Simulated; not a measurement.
Species: Br, charge 0, doublet.

Total energies in hartree. UHF or UKS for unpaired electrons; spin-orbit terms are left out. Cores are frozen in correlated methods (noble-gas shells, and filled d and f shells in the p block). No relativity. Spin-orbit terms, left out, reach several kcal/mol for Br and I, and more for heavier atoms.

```csv
species,HF/aug-cc-pVTZ,CCSD(T)/aug-cc-pVTZ,HF/aug-cc-pVQZ,CCSD(T)/aug-cc-pVQZ,CCSDT(Q)/aug-cc-pVQZ
1: Br (doublet),-2572.44550,-2572.60630,-2572.44809,-2572.62327,-2572.62405
2: Br- (singlet),-2572.53368,-2572.73038,-2572.53603,-2572.75124,-2572.75203
```

Task: Work out the electron affinity (Br- (singlet) against Br (doublet)) in eV: take Hartree-Fock from aug-cc-pVQZ, extrapolate the CCSD(T) correlation energy as X^-3 (X = 3, 4), and add CCSDT(Q) - CCSD(T) in aug-cc-pVQZ. 1 hartree = 27.211 eV.

Result: 
Species 1: correlation (64·(-0.17518) - 27·(-0.16080))/37 = -0.18567; step -0.00078; E1 = -2572.44809 + (-0.18567) + (-0.00078) = -2572.63454
Species 2: correlation (64·(-0.21521) - 27·(-0.19670))/37 = -0.22872; step -0.00079; E2 = -2572.53603 + (-0.22872) + (-0.00079) = -2572.76554
+1·E1 -1·E2 = 0.13100 hartree = 3.56 eV. Measured: 3.36 eV (pymatgen's periodic table). The composite differs from it by +0.20 eV; core, relativistic and spin-orbit terms are not in it. Most of the gap is spin-orbit coupling: it lowers the open-shell Br atom but hardly the closed-shell anion, so leaving it out makes the affinity too large.
